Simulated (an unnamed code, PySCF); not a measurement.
Molecule: N₂, net charge 0, triplet state. 
Coordinates optimised at B3LYP-D3(BJ)/def2-TZVP (unnamed code):
```xyz
2

N      0.0000     0.0000    -0.6362
N      0.0000     0.0000     0.6362
```
Charge 0, spin multiplicity 3.

Total electronic energies in hartree. Conventions: valence correlation only, UHF/UKS for unpaired electrons, spin-orbit terms neglected. Non-relativistic. CBS marks a two-point X^-3 extrapolation of the correlation energy; Hartree-Fock from the larger set (for Q and 5 zeta extrapolated as (X+1)exp(-9√X)).

| level | program | energy (Eh) |
|---|---|---|
| RI-HF/aug-cc-pVTZ | unnamed code | -108.78917 |
| RI-HF/cc-pVTZ | unnamed code | -108.78705 |
| RI-HF/def2-TZVPP | unnamed code | -108.79160 |
| SVWN5/def2-TZVPD | unnamed code | (withheld) |
| BLYP-D3(BJ)/def2-TZVPD | unnamed code + dftd3 | -109.32480 |
| revPBE/def2-TZVPD | unnamed code | -109.31384 |
| TPSS-D3(BJ)/def2-TZVPD | PySCF + dftd3 | -109.35819 |
| PBE0-D3(BJ)/def2-TZVPD | unnamed code + dftd3 | -109.21166 |
| PBE0/def2-QZVPP | unnamed code | (withheld) |
| r2SCAN0-D4/def2-TZVPD | unnamed code + dftd4 | -109.26395 |
| LC-wPBE-D4/def2-TZVPD | unnamed code + dftd4 | -109.25868 |
| wB97M-V/def2-TZVPD | unnamed code | (withheld) |
| MP2/CBS(def2-TZVPPD,def2-QZVPPD) | unnamed code | -109.1154 |
| RI-MP2/cc-pVTZ | unnamed code | -109.06867 |
| SCS-MP2/cc-pVQZ | unnamed code | -109.09584 |
| CCSD/cc-pwCVTZ | unnamed code | -109.12150 |
| CCSD/def2-QZVPP | unnamed code | -109.14214 |
| CCSD/def2-QZVPPD | unnamed code | -109.14290 |
| CCSD(T)/cc-pV5Z | unnamed code | -109.17021 |
| CCSDT/cc-pVDZ | unnamed code | -109.05853 |
| CCSD(T)/CBS(aug-cc-pVTZ,aug-cc-pVQZ) | unnamed code | -109.1767 |
| CCSD(T)/CBS(def2-TZVPPD,def2-QZVPPD) | unnamed code | -109.1766 |
| CCSD(T)/CBS(cc-pVQZ,cc-pV5Z) | unnamed code | -109.1780 |

Problem. Fill in the missing entries.

Solution. 
- SVWN5/def2-TZVPD, energy (Eh): -108.43220
- PBE0/def2-QZVPP, energy (Eh): -109.21597
- wB97M-V/def2-TZVPD, energy (Eh): -109.30311
